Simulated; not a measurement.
Calculated with an electronic-structure code (gas phase, PBE0-D4/def2-TZVP geometries, no zero-point term in ΔE). CCSD(T)/CBS adds triple-zeta CCSD(T) − MP2 to the extrapolated MP2 energy (def2 sets, frozen cores). This one scheme is used for every species. DFT in def2-TZVPP. One conformer a species, not always the lowest.

`CCCCN` + H–F → `CCCCF` + NH₃  (substitution at a C–N bond)

`CCCCN`:

Cartesian coordinates in Å:
```
C -0.937 -1.110 1.244
C -1.207 0.031 0.278
C -0.324 0.005 -0.964
C 1.165 0.133 -0.689
N 1.460 1.363 0.032
H 0.065 -1.042 1.673
H -1.024 -2.081 0.748
H -1.646 -1.098 2.075
H -1.064 0.984 0.795
H -2.254 -0.001 -0.040
H -0.627 0.816 -1.638
H -0.492 -0.927 -1.517
H 1.497 -0.705 -0.067
H 1.705 0.042 -1.644
H 2.445 1.423 0.255
H 1.237 2.168 -0.541
```

H–F:

```xyz
2

F    -0.147    0.150    0.409
H     0.147   -0.150   -0.409
```

`CCCCF`:

Z-matrix (Å, degrees):
```
C
C 1 1.518
H 1 1.092 2 111.5
H 1 1.094 2 111.3 3 120.2
H 1 1.094 2 111.1 3 -120.0
C 2 1.520 1 112.7 3 -179.9
H 2 1.094 1 109.9 3 58.3
H 2 1.096 1 109.8 3 -58.2
C 6 1.506 2 113.6 1 -179.1
H 6 1.097 2 110.0 1 60.1
H 6 1.096 2 110.1 1 -56.9
F 9 1.387 6 110.4 2 63.3
H 9 1.095 6 111.3 2 -55.7
H 9 1.094 6 111.5 2 -177.5
```

NH₃:

Cartesian coordinates in Å:
```
N -0.188 0.000 0.210
H -0.186 -0.879 -0.291
H -0.380 0.728 -0.468
H 0.754 0.151 0.549
```

```
             level  ΔE (kJ/mol)
            PBE-D4         -3.7
         r2SCAN-D4         -9.0
    MP2/def2-TZVPP          9.1
SCS-MP2/def2-TZVPP          1.8
```

Task: What does CCSD(T)/CBS give? (Best estimate.)

Result: Computed: +3.4 kJ/mol. The listed levels differ from it by -7.1, -12.4, 5.7, -1.6 kJ/mol.

Largest T1 diagnostic among the species: 0.009.

In def2-TZVPP, CCSD(T) changes the Hartree–Fock value by +20.8 kJ/mol (the triples alone add +1.9 kJ/mol) and MP2 changes it by +28.3 kJ/mol. The D4 term adds +8.5 kJ/mol with B3LYP and +4.7 kJ/mol with PBE0; it sums over pairs of atoms, weighted by their polarisabilities, and B3LYP, whose exchange is more repulsive, gets the larger term. From PBE to PBE0 (25 % exact exchange), in def2-TZVPP and without D4, ΔE moves by +3.7 kJ/mol.

B3LYP here is the variant with VWN-RPA as its local correlation; programs differ in this.

CCSD(T)/CBS has its own doubt, a few kJ/mol and more with outer-core shells, so smaller differences from it don't rank the levels.

Wall times of runs on species here (2 to 16 atoms): PBE0-D4/def2-TZVPP single point (4 runs), 0.15 to 3.3 s each; PBE-D4/def2-TZVPP single point (4 runs), 0.2 to 3.1 s each; r2SCAN-D4/def2-TZVPP single point (4 runs), 0.5 to 6 s each; PBE0-D4/def2-TZVP vibrational analysis (3 runs), 1.2 s to 3.5 min each; PBE0-D4/def2-TZVP relaxation (4 runs), 0.76 to 24 s each; CCSD(T)/def2-TZVPP single point (4 runs), 0.25 s to 5.5 min each. They ran on 2 to 4 threads of various AMD EPYC, Arm Neoverse and Intel Xeon processors (where recorded). Some hosts were shared, so the times are rough. The program was a development build.
